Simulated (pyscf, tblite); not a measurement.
# Routes from HO–B(Cl)–Cl + H atom (H•)

Candidate steps break at most two bonds and form at most two. Each was searched with GFN2-xTB (tblite) first. Optimised with ωB97X-D3(BJ)/def2-SVP in PySCF. Correlated levels are frozen-core, on RHF or UHF. ΔMP2 is the change of the MP2 total energy from the triple- to the quadruple-zeta basis. Energies: CCSD(T)/def2-TZVPP + ΔMP2(QZVPP), kJ/mol, from the separated reactants, doublet surface; ΔG‡ with ideal gas, 1 atm, RRHO with modes under 100 cm⁻¹ raised to 100, one conformer, R ln 2 for chiral ones without a mode under 150 cm⁻¹.

```csv
products,type,ΔE‡,ΔE,ΔG‡ 298 K,ΔG‡ 900 K,ν‡ (cm⁻¹)
[HO–B–Cl]• + HCl,atom transfer,118.7,+64.2,144.8,197.6,601i
H₂O + [Cl–B–Cl]•,substitution at O,132.2,+107.3,161.9,222.2,2336i
```

Row 2: On the product side the descent ends in an adduct with a B–O contact, 44.7 kJ/mol under the separated species and 64.2 kJ/mol under the saddle at ωB97X-D3(BJ)/def2-TZVP. 

Candidates for which no direct saddle was found, with how the search ended (this doesn't prove that none exists):
- O + Cl–BH–Cl + H: no maximum along the driven path

Plain bond fissions and candidates not yet searched are not listed, and one of them may be faster. Each barrier is that of the saddle found; lower ones may exist. The CCSD(T) − MP2 part came from the unnamed code, without density fitting, on the same reference.
